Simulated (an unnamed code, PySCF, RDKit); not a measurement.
Complex: CH4 (SMILES C) (first 5 atoms) with C2H4 (SMILES C=C); geometry from B3LYP-D3(BJ)/def2-TZVP, rigid monomers moved along the line of their centres of mass till H2···C6 is 2.72 Å.
(charge 0, multiplicity 1):
```xyz
11

C      0.01115    -0.01387    -0.44917
H      0.57466     0.14077     0.46941
H      0.58797     0.34761    -1.29958
H     -0.19266    -1.07662    -0.57515
H     -0.93059     0.53087    -0.39221
C     -0.51989     0.01718     2.95603
C      0.50582     0.00248     3.79407
H     -0.91026    -0.89235     2.51607
H     -1.01066     0.94005     2.67172
H      0.89673     0.91287     4.23231
H      0.99716    -0.92069     4.07688
```

Monomers are frozen at their geometry in the pair; levels with a basis set take the counterpoise correction.

Correlated levels freeze the cores. CBS: X⁻³ extrapolation of the correlation energy, Hartree–Fock from the larger set.

Programs: the unnamed code with Gaussian orbitals; PySCF for the dispersion terms; RDKit for the force fields. Each number belongs to the level named beside it.

Task: What is the computed interaction energy (B3LYP-D4/def2-TZVPPD)?

Result: -10 meV

Task: Give the interaction energy at the level MMFF94.

Result: 21 meV

Task: What interaction energy does MP2/CBS(aug-cc-pVDZ, aug-cc-pVTZ) + ΔCCSD(T)/aug-cc-pVDZ give?

Result: -15 meV
